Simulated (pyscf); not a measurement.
HC≡C–CH₂⁺ + water (H₂O) -> HC⁺=C=CH₂ + water (H₂O), a concerted two-bond exchange (singlet surface; C–H, H–O broken, C–H, H–O formed). The two cation formulas are resonance forms of one ion, the propargyl cation, so water only moves a hydrogen from one end of it to the other, and the reaction energy is zero by identity at every level. Optimised with ωB97X-D3(BJ)/def2-SVP in PySCF. Correlated levels are frozen-core, on RHF or UHF. ΔMP2 is the change of the MP2 total energy from the triple- to the quadruple-zeta basis. Energies in kcal/mol from the separated reactants.

Small-basis levels: PySCF, no dispersion term, spherical d functions. AM1 to PM7: differences of heats of formation from MOPAC, which are fitted to 298 K values and so differ in kind from electronic energies by zero-point and thermal terms. Cost: rough CPU time at the saddle relative to B3LYP/6-31G*, from one job on a shared machine, so a ratio of 2 or less (BP86 against B3LYP) doesn't show which level is cheaper.

```tsv
level	barrier	reaction energy	cost
HF/3-21G	20.2	0.0	0.09
MP2/6-31G*	29.8	0.0	0.2
BP86/6-31G*	16.8	0.0	2
B3LYP/6-31G*	21.7	0.0	1
M06-2X/6-31G*	21.2	0.0	3
AM1	54.5	0.0	–
PM3	55.7	0.0	–
CCSD(T)/def2-TZVPP + ΔMP2(QZVPP)	25.9	0.0	–
```

Against the last row the barrier runs from -9.1 (BP86/6-31G*) to +29.8 kcal/mol (PM3). CCSD(T)/def2-TZVPP + ΔMP2(QZVPP) has limits of its own. On the reactant side the descent ends in an ion–water complex with no C–O bond, 14.6 kcal/mol under the separated species and 39.3 kcal/mol under the saddle at ωB97X-D3(BJ)/def2-TZVP. On the product side the descent ends in the same kind of complex, 14.6 kcal/mol under the separated species and 39.3 kcal/mol under the saddle at ωB97X-D3(BJ)/def2-TZVP. HC≡C–CH₂⁺ lies 32.5 kcal/mol over its isomer cyclic C₃H₃+ (SMILES c1c[cH+]1) (electronic energy, ωB97M-D3(BJ)/def2-TZVP). One saddle was located; it need not be the lowest between these sides. The CCSD(T) − MP2 part came from the unnamed code, without density fitting, on the same reference.
